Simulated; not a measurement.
A made-up structure of C2H2OS, singlet:

O1  (0.326, 1.224, -0.802)
C2  (-0.003, 0.214, 0.278)
C3  (-0.178, -1.215, -0.011)
S4  (-0.391, -2.915, -0.303)
H5  (0.362, 2.097, -0.591)
H6  (-0.117, 0.595, 1.429)
(Å)

It is relaxed with PBE-D4/def2-SVP and then PBE0-D4/def2-TZVP. Atoms count as bonded within 1.22 times the sum of their covalent radii (H–H: 0.88 Å). The end point is not checked to be a true minimum.

Q: Does its bonding change? (A judgement: the text doesn't fix the answer.)

A: Computed: No: no bond forms or breaks.

Where it ends: The first stage lowers the energy by 1.78 eV in 16 steps. It ends as C₂H₂OS (OC=C=S):
O1  (0.512, 1.060, -0.691)
C2  (0.055, 0.182, 0.255)
C3  (-0.177, -1.082, -0.012)
S4  (-0.421, -2.591, -0.280)
H5  (0.082, 1.908, -0.555)
H6  (-0.051, 0.523, 1.283)
(Å)

For scale, one of the runs: PBE0-D4/def2-TZVP relaxation, 142 basis functions, launched by `dft run in.yaml --threads 2 --pin off --events-out ev --progress --plain --max-ram 4352MiB`. Hardware: 2 CPU threads of an Arm Neoverse V2, shared host. Wall time about 27 s.
